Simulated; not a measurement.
Program: an electronic-structure code. Geometries: PBE0-D4/def2-TZVP. ΔE: electronic, gas phase. CBS: MP2 limit from def2 TZ/QZ plus the TZ coupled-cluster correction, frozen cores. This one scheme is used for every species. DFT in def2-TZVPP. B3LYP here is the variant with VWN-RPA as its local correlation; programs differ in this. HSE06 is defined as in plane-wave codes. One conformer a species, not always the lowest.

Reaction (hydrogenolysis of a C–F bond): `FCC1=CS1` + H₂ → `CC1=CS1` + H–F

`FCC1=CS1`:

Z-matrix (Å, degrees):
```
C
C 1 1.463
F 1 1.376 2 111.1
H 1 1.096 2 109.6 3 -119.3
H 1 1.094 2 109.8 3 120.3
S 2 1.843 1 138.1 3 59.5
C 2 1.276 1 152.7 3 -134.0
H 7 1.076 2 150.9 1 4.7
```

H₂:

Z-matrix (Å, degrees):
```
H
H 1 0.746
```

`CC1=CS1`:

Z-matrix (Å, degrees):
```
C
C 1 1.458
H 1 1.094 2 110.0
H 1 1.092 2 110.8 3 -120.9
H 1 1.094 2 110.0 3 118.2
C 2 1.274 1 154.7 3 120.9
S 2 1.845 1 136.1 3 -59.1
H 6 1.075 2 151.9 1 -0.0
```

H–F:

Cartesian coordinates in Å:
```
F -0.338 -0.161 0.267
H 0.338 0.161 -0.267
```

Problem. Is it downhill or uphill in electronic energy at CCSD(T)/CBS, and by how much? (An estimate is asked.)

Solution. The calculation gave: Downhill: ΔE = -129.0 kJ/mol.

Problem. What do these levels give: B3LYP-D4, HSE06-D4, ωB97X-V, CAM-B3LYP, CCSD/def2-SVP, CCSD(T)/def2-TZVPP? (Estimate.)

Solution. The program gave: B3LYP-D4 -115.8, HSE06-D4 -123.5, ωB97X-V -115.7, CAM-B3LYP -117.3, CCSD/def2-SVP -116.9, CCSD(T)/def2-TZVPP -124.3 kJ/mol.

Problem. What do rigid-rotor, harmonic-oscillator terms from PBE0-D4/def2-TZVP frequencies (298.15 K, 1 bar) make of the CCSD(T)/CBS value? (Estimate.)

Solution. The calculation gave: ΔZPE = +16.2 kJ/mol, ΔH = -114.2 kJ/mol, ΔS = 21 J/(mol·K), ΔG = -120.4 kJ/mol.

Largest T1 diagnostic among the species: 0.012.

From r2SCAN to r2SCAN0 (25 % exact exchange), in def2-TZVPP and without D4, ΔE moves by −7.7 kJ/mol. Leaving LDA and LC-ωPBE aside and taking each functional with its dispersion term where it has one, the values, not all of them listed here, spread over 21.4 kJ/mol, from PBE-QIDH to BLYP-D4. At CCSD(T), def2-SVP lies +14.8 kJ/mol from the extrapolated value and def2-TZVPP +4.7 kJ/mol.

Wall-clock times of runs on species here (2 to 8 atoms): BLYP-D4/def2-TZVPP single point (4 runs), 0.1 to 2.4 s each; PBE0-D4/def2-TZVPP single point (4 runs), 0.05 to 3.1 s each; B3LYP-D4/def2-TZVPP single point (4 runs), 0.1 to 4.7 s each; wB97X-V/def2-TZVPP single point (4 runs), 0.15 to 9 s each; PBE0-D4/def2-TZVP relaxation (4 runs), 0.15 to 41 s each; PBE0-D4/def2-TZVP vibrational analysis (4 runs), 0.15 s to 2.3 min each. They ran on 2 threads of Arm Neoverse V2 (where recorded). Some hosts were shared, so the times are rough. The program was a development build.
